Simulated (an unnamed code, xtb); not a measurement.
Pulling on the C1–H2 bond in CH3 (SMILES [CH3]) (multiplicity 2 held, fragments rigid). Energies count from the point at 1.079 Å.
Geometry at that point (charge 0, multiplicity 2):
```tsv
atom	x (Å)	y (Å)	z (Å)
C	0.0000	0.0000	0.0000
H	1.0691	-0.1456	-0.0023
H	-0.6606	-0.8531	0.0045
H	-0.4085	0.9987	-0.0022
```

```csv
level,energy at R = 3.453 Å (eV),minus FCI/6-31G,cost
GFN2-xTB,5.567,1.077,-
RO-HF/6-31G,9.164,4.674,-
U-HF/6-31G,3.781,-0.709,-
RO-MP2/6-31G,6.625,2.136,-
U-MP2/6-31G,4.399,-0.090,-
RO-SCS-MP2/6-31G,6.200,1.711,-
U-SCS-MP2/6-31G,4.471,-0.019,-
U-CCSD/6-31G,4.483,-0.006,-
U-CCSD(T)/6-31G,4.495,0.005,-
"CASSCF(3,3)/6-31G",4.249,-0.241,-
"SC-NEVPT2 on CASSCF(3,3)/6-31G",4.502,0.013,×1
"FIC-NEVPT4(SD) on CASSCF(3,3)/6-31G",4.480,-0.010,×2
"FIC-MRCISD on CASSCF(3,3)/6-31G",4.470,-0.019,-
"FIC-MRCISD+Q on CASSCF(3,3)/6-31G",4.480,-0.010,×2
FCI/6-31G,4.490,0.000,-
```

 Full CI is exact for the correlated electrons in its own basis alone.

The rows run from 3.781 (U-HF/6-31G) to 9.164 eV (RO-HF/6-31G).

Restricted levels (R-, RO-) in cc, def2 and unpolarised 6-31G sets keep to the state of the molecule at rest. Unrestricted levels (U-) break spin symmetry where that is lower. Active spaces are followed from a long bond inwards. Full CI gives the lowest state of the spin. Curves can end on different states.

Cores are frozen in the correlated methods.

Doubts at one or more of the structures used: a restricted determinant that unrestricted orbitals would lower (RO-HF/6-31G, RO-MP2/6-31G, RO-SCS-MP2/6-31G); a spin-contaminated determinant (U-HF/6-31G, U-MP2/6-31G, U-SCS-MP2/6-31G, U-CCSD/6-31G, U-CCSD(T)/6-31G).

The values were computed with the unnamed code (Gaussian basis) for Hartree–Fock, density functionals and correlated methods; xtb for the GFN methods. Values without a source in brackets are computed. The GFN methods have no spin term and hold the electronic entropy of 300 K.

Costs are rough ratios of core time to SC-NEVPT2 on CASSCF(3,3)/6-31G (about 0.5 s over the structures, on one shared machine); a dash marks a level with no comparable run of its own.

The unnamed code is a quantum-chemistry and plane-wave program.
